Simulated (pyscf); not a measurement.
PySCF, gas phase, ωB97X-D3(BJ)/def2-SVP geometries.

SMILES: [CH2]=[Sn]([CH3])[CH3]
```xyz
12

C      1.5207    -0.7106     0.5706
Sn     0.0794     0.5142     0.1015
C      0.2832     2.6438     0.0677
C     -1.8930    -0.1135    -0.4396
H      1.3707    -1.7935     0.5740
H      2.5150    -0.3452     0.8408
H     -0.4237     3.1031     0.7744
H      0.0691     3.0284    -0.9404
H      1.3070     2.9270     0.3496
H     -2.1357     0.2341    -1.4547
H     -2.6300     0.3082     0.2597
H     -1.9583    -1.2102    -0.4110
```
Charge 0, spin multiplicity 1.

How much does it cost (ΔH, 298 K, ωB97M-D3(BJ)/def2-TZVP) to split H₂C=Sn(CH₃)–CH₃ at its C–Sn bond into [H₂C=Sn–CH₃]• + CH₃•?

C–Sn to [H₂C=Sn–CH₃]• + CH₃•: 53.0 kcal/mol. The 7 functionals that were run give +48.4 (r²SCAN) to +56.3 kcal/mol (ωB97X-D3(BJ)/def2-TZVP). The tin radical is drawn with the spin at the cut bond, but on relaxing its C=Sn bond stretches to nearly the length of its Sn–CH₃ single bond, so it is better read as the stannylene •CH₂–Sn–CH₃, and the energy includes this loss of the double bond. Other isomers of [H₂C=Sn–CH₃]• were not searched in full and may lie lower. Elements past Kr carry the def2 core potentials, without spin-orbit coupling.
